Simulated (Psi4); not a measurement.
**wB97M-V/may-cc-pVTZ (sweep point 7) run of SO2 (sulfur dioxide)**

Aim: the energy change on altering one bond length of SO2 (sulfur dioxide) at wB97M-V/may-cc-pVTZ (sweep point 7), from 2 runs. 

The calculation is run with Psi4 1.11.

### 1 The structure to begin with

The species is SO2 (3 atoms), meant as a singlet with charge 0. SMILES: `O=S=O`. Geometry: relaxed at GFN2-xTB.

Bond lengths: O1–S2 1.434 Å, S2–O3 1.434 Å. Angles: O1–S2–O3 116.4°.

### 2 A single-point energy at wB97M-V/may-cc-pVTZ (sweep point 7)

Input file run.py:

```python
import psi4

psi4.set_memory(1600000000)
psi4.set_num_threads(1)
psi4.core.set_output_file('psi4.out', False)

mol = psi4.geometry("""
0 1
O     -0.970250     0.629650    -0.459050
S      0.280030     0.371410     0.194090
O      0.690220    -1.001060     0.264960
symmetry c1
""")

psi4.set_options({
    'basis': 'may-cc-pVTZ',
    'reference': 'rks',
    'puream': True,
    'scf_type': 'pk',
    'dft_radial_points': 99,
    'dft_spherical_points': 590,
})

result, w = psi4.energy("wb97m-v", return_wfn=True)
print(f'total energy {result:.8f} hartree = {result * 27.211386:.5f} eV')
```

The run is started by

```bash
$ python run.py
```

psi4.out:

```text
[...]
  Running in c1 symmetry.
[...]
  Nuclear repulsion =  108.356578885425023
[...]
  Multiplicity = 1
[...]
  Nalpha       = 16
  Nbeta        = 16
[...]
    Number of basis functions: 106
[...]
   @RKS iter   1:  -548.44229436680087    8.67440e-03   6.98415e-03 ADIIS/DIIS
[...]
   @RKS iter   8:  -548.64095581021581   -1.75507e-07   8.21775e-07 DIIS
[...]
    Orbital Energies [Eh]
    ---------------------
    Doubly Occupied:
       1A    -89.400556     2A    -19.394952     3A    -19.394924
       4A     -8.296924     5A     -6.207426     6A     -6.205095
       7A     -6.201097     8A     -1.284700     9A     -1.185770
      10A     -0.762086    11A     -0.612318    12A     -0.612150
      13A     -0.607183    14A     -0.477993    15A     -0.467050
      16A     -0.442608
[...]
  @RKS Final Energy:  -548.64095581021581
   => Energetics <=
    Nuclear Repulsion Energy =            108.3565788854250229
    One-Electron Energy =                -970.6115804552861164
    Two-Electron Energy =                 345.8528465449512623
    DFT Exchange-Correlation Energy =     -32.3713349338963994
    Empirical Dispersion Energy =           0.0000000000000000
    VV10 Nonlocal Energy =                  0.1325341485904064
    Total Energy =                       -548.6409558102158144
[...]
 Multipole Moments:
 ------------------------------------------------------------------------------------
     Multipole            Electronic (a.u.)      Nuclear  (a.u.)        Total (a.u.)
 ------------------------------------------------------------------------------------
 L = 1.  Multiply by 2.5417464519 to convert [e a0] to [Debye]
 Dipole X            :          0.5175809            0.0042658            0.5218467
 Dipole Y            :          0.5705322            0.0046990            0.5752312
 Dipole Z            :         -0.0000000            0.0000000           -0.0000000
 Magnitude           :                                                    0.7766691
[...]
```

The script printed:

```text
total energy -548.64095581 hartree = -14929.28082 eV
```

It took 44 s on 1 thread of Intel Xeon Platinum 8375C at 2.90GHz (Ice Lake), shared host; peak memory 0.94 GiB.

### 3 The distorted shape, same level

Input file job.py:

```python
import psi4

psi4.set_memory('1600 MB')
psi4.set_num_threads(1)
psi4.set_output_file('output.dat', False)

molecule = psi4.geometry("""
0 1
O     -1.298409     1.727651    -0.515747
S     -0.048129     1.469411     0.137393
O      0.690220    -1.001060     0.264960
symmetry c1
""")

psi4.set_options({
    'basis': 'may-cc-pVTZ',
    'reference': 'rks',
    'puream': True,
    'scf_type': 'pk',
    'dft_radial_points': 99,
    'dft_spherical_points': 590,
})

energy_value, wavefunction = psi4.energy('wb97m-v', return_wfn=True)
print(f'wb97m-v energy: {energy_value:.10f} Eh')
for k, v in sorted(psi4.core.scalar_variables().items()):
    print(f'{k:45s} {v:18.10f}')
```

The run is started by

```bash
$ python job.py
```

output.dat:

```text
[...]
  Running in c1 symmetry.
[...]
  Nuclear repulsion =   83.243426766693247
[...]
  Multiplicity = 1
[...]
  Nalpha       = 16
  Nbeta        = 16
[...]
    Number of basis functions: 106
[...]
   @RKS iter   1:  -547.47747535046040    6.01797e-02   1.10587e-02 DIIS/ADIIS
[...]
   @RKS iter  19:  -548.37050066097481   -2.51648e-07   9.00459e-07 DIIS
[...]
    Orbital Energies [Eh]
    ---------------------
    Doubly Occupied:
       1A    -89.405163     2A    -19.475850     3A    -19.377831
       4A     -8.308033     5A     -6.220439     6A     -6.215788
       7A     -6.208887     8A     -1.298450     9A     -0.990820
      10A     -0.835774    11A     -0.619358    12A     -0.613977
      13A     -0.612557    14A     -0.390035    15A     -0.388460
      16A     -0.380110
[...]
  @RKS Final Energy:  -548.37050066097481
   => Energetics <=
    Nuclear Repulsion Energy =             83.2434267666932470
    One-Electron Energy =                -920.3984470231835076
    Two-Electron Energy =                 320.7955784264134991
    DFT Exchange-Correlation Energy =     -32.1455362682399866
    Empirical Dispersion Energy =           0.0000000000000000
    VV10 Nonlocal Energy =                  0.1344774373419198
    Total Energy =                       -548.3705006609748125
[...]
 Multipole Moments:
 ------------------------------------------------------------------------------------
     Multipole            Electronic (a.u.)      Nuclear  (a.u.)        Total (a.u.)
 ------------------------------------------------------------------------------------
 L = 1.  Multiply by 2.5417464519 to convert [e a0] to [Debye]
 Dipole X            :         -0.0560810            0.0029426           -0.0531384
 Dipole Y            :          1.5712937            0.0093295            1.5806232
 Dipole Z            :          0.0000000           -0.0000000            0.0000000
 Magnitude           :                                                    1.5815162
[...]
```

Standard output:

```text
wb97m-v energy: -548.3705006610 Eh
CURRENT ENERGY                                   -548.3705006610
CURRENT REFERENCE ENERGY                         -548.3705006610
DD SOLVATION ENERGY                                 0.0000000000
DFT FUNCTIONAL TOTAL ENERGY                      -548.3705006610
DFT TOTAL ENERGY                                 -548.3705006610
DFT VV10 ENERGY                                     0.1344774373
DFT XC ENERGY                                     -32.1455362682
GRID ELECTRONS ALPHA                               16.0000003913
GRID ELECTRONS BETA                                16.0000003913
GRID ELECTRONS TOTAL                               32.0000007825
NUCLEAR REPULSION ENERGY                           83.2434267667
ONE-ELECTRON ENERGY                              -920.3984470232
PCM POLARIZATION ENERGY                             0.0000000000
PE ENERGY                                           0.0000000000
SCF ITERATION ENERGY                             -548.3705006610
SCF ITERATIONS                                     19.0000000000
SCF TOTAL ENERGY                                 -548.3705006610
TWO-ELECTRON ENERGY                               320.7955784264
XC GRID RADIAL POINTS                              99.0000000000
XC GRID SPHERICAL POINTS                          590.0000000000
XC GRID TOTAL POINTS                           172087.0000000000
```

Wall time 85 s (1 thread of Intel Xeon Platinum 8375C at 2.90GHz (Ice Lake), shared host); peak memory 0.94 GiB.

### 4 Results

At wB97M-V/may-cc-pVTZ (sweep point 7):

| quantity | value |
| --- | --- |
| first shape: total energy | -548.64096 Eh |
| first shape: dipole moment | 1.97 D |
| first shape: HOMO energy | -12.04 eV |
| first shape: LUMO energy | -1.24 eV |
| first shape: HOMO–LUMO gap | 10.81 eV |
| distorted shape: total energy | -548.37050 Eh |
| distorted shape: dipole moment | 4.02 D |
| distorted shape: HOMO energy | -10.34 eV |
| distorted shape: LUMO energy | -3.65 eV |
| distorted shape: HOMO–LUMO gap | 6.69 eV |
| energy change with the S2–O3 bond stretched from 1.434 to 2.582 Å | 7.359 eV |

**Reading.** With the S2–O3 bond stretched from 1.434 to 2.582 Å the energy rises by 7.36 eV (710 kJ/mol). The first shape isn't relaxed at this level, so the change isn't measured from a minimum. A restricted reference can't describe the breaking bond well at this length.
